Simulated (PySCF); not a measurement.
## The first ionisation energy along the noble gases

Calculated with PySCF 2.14 from differences of total energies of unrestricted determinants, without spin-orbit coupling. Values in eV. The last column holds reference values (NIST; (s) semi-empirical, (t) theoretical, else measured). Unmarked ones compare directly (S terms, centres of terms, or small fine structure); those marked * lie between the lowest fine-structure levels and include a spin-orbit shift.

| element | configurations | UHF | LDA | r2SCAN | MP2 (valence) | CCSD (valence) | CCSD(T) (valence) | reference |
| --- | --- | --- | --- | --- | --- | --- | --- | --- |
| He (aug-cc-pVTZ-DK, spin-free X2C) | 1s2 → 1s1 | 23.463 | 24.308 | 24.629 | 24.378 | 24.536 | 24.536 | 24.587 |
| Ne (aug-cc-pVTZ-DK, spin-free X2C) | [Ne] → [He] 2s2 2p5 | 19.673 | 22.195 | 21.493 | 21.647 | 21.374 | 21.442 | 21.597 |
| Ar (aug-cc-pVTZ-DK, spin-free X2C) | [Ar] → [Ne] 3s2 3p5 | 14.548 | 15.984 | 15.760 | 15.724 | 15.541 | 15.597 | 15.819 |
| Kr (aug-cc-pVTZ-DK, spin-free X2C) | [Kr] → [Ar] 3d10 4s2 4p5 | 13.044 | 14.329 | 14.143 | 14.023 | 13.898 | 13.947 | 14.222 |
| Xe (aug-cc-pVTZ-DK3, spin-free X2C) | [Xe] → [Kr] 4d10 5s2 5p5 | 11.468 | 12.641 | 12.432 | 12.303 | 12.202 | 12.248 | 12.565 |
| Rn (aug-cc-pVTZ-DK3, spin-free X2C) | [Rn] → [Xe] 4f14 5d10 6s2 6p5 | 10.769 | 11.936 | 11.672 | 11.538 | 11.470 | 11.514 | 10.748 * |

Which of these methods has the smallest mean absolute error against the measured values here?

r2SCAN, with 0.083 eV.

```
           method  elements  mean error (eV)  mean absolute error (eV)  largest error (eV)
              UHF         5           -1.319                     1.319              -1.924
              LDA         5            0.133                     0.245               0.598
           r2SCAN         5           -0.066                     0.083              -0.133
    MP2 (valence)         5           -0.143                     0.163              -0.262
   CCSD (valence)         5           -0.248                     0.248              -0.363
CCSD(T) (valence)         5           -0.204                     0.204              -0.317
```

Errors include the incompleteness of the basis and the frozen core.

"Valence" correlates the outer s and p shells and, in groups 3 to 12 and the f block, the outer d or f shell, open or full, or the next shell where the ion has no valence electron left; the wider scheme adds the next inner shell.
